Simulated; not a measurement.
We consider fcc Cu, described by PBE (PAW).

A relaxed, unreconstructed slab of the (110) face has 12 atoms, two equal faces of 9.312 Å² each and an energy of -79500.3000 eV. A bulk cell of 2 atoms with the same orientation and in-plane k mesh has -13250.3537 eV. Energies are extrapolated to zero smearing.

Settings: plane-wave cutoff 500 eV, 16×22×1 k mesh (along the axes of the cell as run), Fermi–Dirac smearing 0.1 eV, scalar-relativistic PAW data made under PBE.

Worked out: γ = (E_slab − N E_bulk per atom)/2A = [-79500.3000 − 12 × (-13250.3537/2)]/(2 × 9.312) = 0.0978 eV/Å². With 16.022 J/m² per eV/Å² this is 1.57 J/m², or 0.91 eV per surface cell and face.

The program is an electronic-structure code.
